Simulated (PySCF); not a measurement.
Gas-phase reaction: 2 AlCl3.NH3 + AlH3 = 6 Cl + 3 AlH + 2 NH3

Computed with PySCF and rigid-rotor harmonic-oscillator thermochemistry at 1 bar. † marks an energy on the PBE0/def2-TZVP geometry and frequencies; other levels use their own. 6-31G* has spherical d functions here. Open shells (unrestricted): Cl (multiplicity 2); the rest are closed-shell singlets. Spin-orbit splitting is ignored; it lowers the true energy and changes the entropy of Cl. B3LYP is the form with VWN-RPA correlation. Adducts (AlCl3.NH3) have no counterpoise correction, and HF, PBE, BLYP, B3LYP and PBE0 lack dispersion. AlH3: computed as isolated molecules; such fragments, hydroxides, amides, oligomers or adducts are transient or little studied in the gas.

PBE/def2-TZVP† gives ΔH°(298 K) = 2809 kJ.

What do HF/def2-TZVP†, B3LYP/6-31G*, r2SCAN/def2-TZVP† give?

HF/def2-TZVP†: 2348 kJ; B3LYP/6-31G*: 2683 kJ; r2SCAN/def2-TZVP†: 2932 kJ. For scale, ΔH°(298 K) is 2809 kJ at this level, 2854 kJ at ωB97M-V/def2-TZVP†, and runs from 2313 to 3174 kJ over the 19 levels computed.
